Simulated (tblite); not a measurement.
Calculated harmonic vibrations of the isolated species, GFN2-xTB (tblite), most abundant isotopes, no scaling. The method is semi-empirical: single wavenumbers can be off by several per cent or more. One conformer each. Thermal functions are those of the rigid rotor and harmonic oscillator, without mixing of conformers.

Task: Order these by their heat capacity Cp at 200 K, highest first (cal/(mol K)).
A. `c1(F)ccccc1`
B. `C#CCN(C)/N=C(\C)CC`
C. `FC1(CCl)CC1`
D. `C=CO[C@H](C)CC`
E. `C=CCN(/N=C\C)C1CC1`

Result: B (35.6), E (31.9), D (25.2), C (17.8), A (15.6).

```json
{"SMILES": "C#CCN(C)/N=C(\\C)CC", "atoms": "24", "mass (u)": "138.12", "symmetry number": "1", "modes under 300 cm⁻¹": "11", "ZPE (kcal/mol)": "127.5", "S translation (cal/(mol K))": "38.7", "S rotation": "28.8", "S vibration": "26.0", "S": "93.5", "Cp": "35.6"}
{"SMILES": "C=CCN(/N=C\\C)C1CC1", "atoms": "24", "mass (u)": "138.12", "symmetry number": "1", "modes under 300 cm⁻¹": "9", "ZPE (kcal/mol)": "128.2", "S translation (cal/(mol K))": "38.7", "S rotation": "28.7", "S vibration": "25.3", "S": "92.7", "Cp": "31.9"}
{"SMILES": "C=CO[C@H](C)CC", "atoms": "19", "mass (u)": "100.09", "symmetry number": "1", "modes under 300 cm⁻¹": "7", "ZPE (kcal/mol)": "104.6", "S translation (cal/(mol K))": "37.8", "S rotation": "26.7", "S vibration": "14.5", "S": "78.9", "Cp": "25.2"}
{"SMILES": "FC1(CCl)CC1", "atoms": "12", "mass (u)": "108.01", "symmetry number": "1", "modes under 300 cm⁻¹": "3", "ZPE (kcal/mol)": "56.8", "S translation (cal/(mol K))": "38.0", "S rotation": "26.2", "S vibration": "7.5", "S": "71.7", "Cp": "17.8"}
{"SMILES": "Fc1ccccc1", "atoms": "12", "mass (u)": "96.04", "symmetry number": "2", "modes under 300 cm⁻¹": "1", "ZPE (kcal/mol)": "56.2", "S translation (cal/(mol K))": "37.6", "S rotation": "24.3", "S vibration": "3.4", "S": "65.3", "Cp": "15.6"}
```

Entropies and Cp are for 200 K and 1 bar.

Of two of the runs behind this (GFN2-xTB harmonic vibrations; inputs of 12 to 24 atoms), the shorter took 0.36 s of wall time and the longer 1.2 s, on one thread of Arm Neoverse V1 or Intel Xeon at 2.7 GHz. The hosts were shared with other jobs, which can slow a run.
